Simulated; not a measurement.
For C (R-3m, No. 166, 4 atoms in the primitive cell; a and c are those of the larger hexagonal cell; start mp-2516584; flat graphite layers in another stacking than the usual one, with eclipsed and staggered neighbours in turn), PBE-D4 (PAW) gives:

```
Item                               Value
------------------------------  --------
equilibrium lattice constant a   2.460 Å
lattice parameter c             20.562 Å
```

Q: What does r²SCAN+rVV10 (PAW) give for the same quantities?

A: 
- lattice constant a: 2.455 Å (drops by 0.2 %)
- lattice parameter c: 20.605 Å (grows by 0.2 %)

Changes are worked out from the printed values.

Unless a cell is named, each level is at its own relaxed cell (PBE-D4 8.98, r²SCAN+rVV10 8.96 Å³/atom).

Caveats: the relaxation could not lower the start's symmetry, so the cell can be a saddle point above a distorted one (PBE-D4, r²SCAN+rVV10). The program's density-functional and Hartree–Fock values are scalar-relativistic unless marked +SOC, with PAW data made under PBE.

A start named mp-… is a Materials Project structure, which need not be a measured phase.
